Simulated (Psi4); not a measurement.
# BLYP/def2-TZVPP run of H3NO (hydroxylamine)

Aim: the vertical ionisation energy of H3NO (hydroxylamine) at BLYP/def2-TZVPP, from 2 runs. 

The results are computed with Psi4 1.11.

2 further runs of the same task are left out: 2 set aside as unsound or not needed. Runs told in other sessions of the task aren't counted.

## Step 1: The structure to begin with

H3NO has 5 atoms, charge 0, and is taken as a singlet. SMILES: `NO`. Geometry: relaxed at PBE0-D4/def2-TZVP. This is one conformer, not always the lowest.

Bond lengths: N1–O2 1.422 Å, N1–H3 1.016 Å, N1–H4 1.016 Å, O2–H5 0.960 Å. Angles: N1–O2–H5 102.8°, O2–N1–H3 104.5°, O2–N1–H4 104.5°, H3–N1–H4 106.0°.

## Step 2: Energy and gradient at BLYP/def2-TZVPP

Contents of calc.in:

```
memory 2200 mb

molecule system {
  0 1
  N     -0.165120    -0.361290    -0.321170
  O      0.364460     0.666040     0.508060
  H     -0.162690    -1.190020     0.266770
  H     -1.141650    -0.109840    -0.446210
  H      1.105010     0.995100    -0.007440
  symmetry c1
}

set {
  puream true
  e_convergence 1e-09
  d_convergence 1e-08
  scf_type pk
  dft_radial_points 99
  dft_spherical_points 590
}

e, wfn = gradient('blyp/def2-TZVPP', return_wfn=True)
oeprop(wfn, 'WIBERG_LOWDIN_INDICES', 'MAYER_INDICES', 'LOWDIN_CHARGES')
print_variables()
```

Run with:

```
$ psi4 calc.in calc.out -n 1
```

calc.out:

```text
[...]
  Running in c1 symmetry.
[...]
  Nuclear repulsion =   39.593666393662183
[...]
  Multiplicity = 1
[...]
  Nalpha       = 9
  Nbeta        = 9
[...]
    Number of basis functions: 104
[...]
   @RKS iter   1:  -131.47929696285007   -1.11171e-01   7.95515e-03 ADIIS/DIIS
[...]
   @RKS iter  10:  -131.75001473185179   -5.99698e-12   6.80731e-09 DIIS
[...]
    Orbital Energies [Eh]
    ---------------------
    Doubly Occupied:
       1A    -18.792349     2A    -14.036763     3A     -0.965369
       4A     -0.724560     5A     -0.449777     6A     -0.447560
       7A     -0.381913     8A     -0.239298     9A     -0.210981
[...]
  @RKS Final Energy:  -131.75001473185179
   => Energetics <=
    Nuclear Repulsion Energy =             39.5936663936621827
    One-Electron Energy =                -258.2729525206889321
    Two-Electron Energy =                 103.5099181200203589
    DFT Exchange-Correlation Energy =     -16.5806467248454013
    Empirical Dispersion Energy =           0.0000000000000000
    VV10 Nonlocal Energy =                  0.0000000000000000
    Total Energy =                       -131.7500147318517918
[...]
 Multipole Moments:
 ------------------------------------------------------------------------------------
     Multipole            Electronic (a.u.)      Nuclear  (a.u.)        Total (a.u.)
 ------------------------------------------------------------------------------------
 L = 1.  Multiply by 2.5417464519 to convert [e a0] to [Debye]
 Dipole X            :          0.3657816           -0.4672831           -0.1015016
 Dipole Y            :          0.5774881           -0.7320415           -0.1545534
 Dipole Z            :          0.3719791           -0.4650567           -0.0930776
 Magnitude           :                                                    0.2070091
[...]
  -Total Gradient:
     Atom            X                  Y                   Z
    ------   -----------------  -----------------  -----------------
       1        0.002844343191     0.014071606832     0.017403879385
       2       -0.002548175217    -0.015325488338    -0.019703673685
       3        0.000680323974     0.006393473460    -0.003736807517
       4        0.007285784156    -0.000922198142     0.001085956679
       5       -0.008263179139    -0.004217544522     0.004951514589
[...]
```

Wall time 13 s (1 thread of Intel Xeon 6975P-C (Granite Rapids), shared host); peak memory 0.84 GiB.

## Step 3: The doublet cation: a single-point energy at UBLYP/def2-TZVPP

Contents of h3no.xyz:

```xyz
5
H3NO
N     -0.165120    -0.361290    -0.321170
O      0.364460     0.666040     0.508060
H     -0.162690    -1.190020     0.266770
H     -1.141650    -0.109840    -0.446210
H      1.105010     0.995100    -0.007440
```

Contents of run.py:

```python
import psi4

psi4.set_memory('2200 MB')
psi4.set_num_threads(1)
psi4.core.set_output_file('psi4.out', False)

with open('h3no.xyz') as f:
    atoms = ''.join(f.readlines()[2:])
mol = psi4.geometry('1 2\n' + atoms + 'symmetry c1')

psi4.set_options({
    'basis': 'def2-TZVPP',
    'reference': 'uks',
    'puream': True,
    'e_convergence': 1e-09,
    'd_convergence': 1e-08,
    'scf_type': 'pk',
    'dft_radial_points': 99,
    'dft_spherical_points': 590,
    'maxiter': 100,
})

e, wfn = psi4.energy('blyp', molecule=mol, return_wfn=True)
psi4.oeprop(wfn, 'QUADRUPOLE', 'DIPOLE', 'MAYER_INDICES', title='BLYP')
print('E =', round(e, 9))
```

Run with:

```
$ python run.py
```

psi4.out:

```text
[...]
  Running in c1 symmetry.
[...]
  Nuclear repulsion =   39.593666393662183
[...]
  Multiplicity = 2
[...]
  Nalpha       = 9
  Nbeta        = 8
[...]
    Number of basis functions: 104
[...]
   @UKS iter   1:  -131.29564128444636    7.24850e-02   4.52032e-03 DIIS/ADIIS
[...]
   @UKS iter  13:  -131.37151855085369   -2.30216e-12   5.83674e-09 DIIS
[...]
   @S^2 Observed:                7.523901407E-01
[...]
    Orbital Energies [Eh]
    ---------------------
    Alpha Occupied:
       1A    -19.154637     2A    -14.465953     3A     -1.323100
       4A     -1.093638     5A     -0.808096     6A     -0.802560
       7A     -0.755920     8A     -0.621440     9A     -0.571905
    Alpha Virtual:
      10A     -0.294533    11A     -0.240923    12A     -0.193264
      13A     -0.182736    14A      0.000620    15A      0.014782
      16A      0.026400    17A      0.083933    18A      0.096041
      19A      0.149483    20A      0.154854    21A      0.172982
      22A      0.197636    23A      0.273072    24A      0.305773
      25A      0.331314    26A      0.379110    27A      0.471761
[...]
  @UKS Final Energy:  -131.37151855085369
   => Energetics <=
    Nuclear Repulsion Energy =             39.5936663936621827
    One-Electron Energy =                -251.8238188608350470
    Two-Electron Energy =                  97.0837647270991795
    DFT Exchange-Correlation Energy =     -16.2251308107800085
    Empirical Dispersion Energy =           0.0000000000000000
    VV10 Nonlocal Energy =                  0.0000000000000000
    Total Energy =                       -131.3715185508536933
  UHF NO Occupations:
  HONO-2 :    7  A 1.9997660
  HONO-1 :    8  A 1.9993309
[...]
 Multipole Moments:
 ------------------------------------------------------------------------------------
     Multipole            Electronic (a.u.)      Nuclear  (a.u.)        Total (a.u.)
 ------------------------------------------------------------------------------------
 L = 1.  Multiply by 2.5417464519 to convert [e a0] to [Debye]
 Dipole X            :          0.2064762           -0.4672831           -0.2608070
 Dipole Y            :          0.1533013           -0.7320415           -0.5787403
 Dipole Z            :         -0.0500836           -0.4650567           -0.5151404
 Magnitude           :                                                    0.8175146
 L = 2.  Multiply by 1.3450342976 to convert [e a0^2] to [Debye ang]
 Quadrupole XX       :        -17.6389566           13.1146979           -4.5242587
 Quadrupole XY       :        -10.4452337           12.7387380            2.2935042
[...]
```

The script printed:

```text
E = -131.371518551
```

Run time: 15 s. Hardware: 1 thread of Intel Xeon 6975P-C (Granite Rapids), shared host; peak memory 0.83 GiB.

## Step 4: Summary of results

Level: BLYP/def2-TZVPP.

| quantity | value |
| --- | --- |
| singlet H3NO: total energy | -131.75001 Eh |
| singlet H3NO: dipole moment | 0.53 D |
| singlet H3NO: HOMO energy | -5.74 eV |
| singlet H3NO: LUMO energy | 0.23 eV |
| singlet H3NO: HOMO–LUMO gap | 5.97 eV |
| singlet H3NO: largest force on an atom | 1.290 eV/Å |
| doublet cation: total energy | -131.37152 Eh |
| doublet cation: HOMO energy (highest over α and β) | -15.39 eV |
| doublet cation: LUMO energy (lowest over α and β) | -14.85 eV |
| doublet cation: ⟨S²⟩ | 0.752 |
| vertical ionisation energy (to the doublet cation) | 10.299 eV |

In words: The vertical ionisation energy comes to 10.30 eV (238 kcal/mol). The largest force (singlet H3NO) is 1.29 eV/Å: the shape isn't a stationary point for this species at this level. −ε(HOMO) before ionisation, 5.74 eV, is 4.56 eV below this ionisation energy.
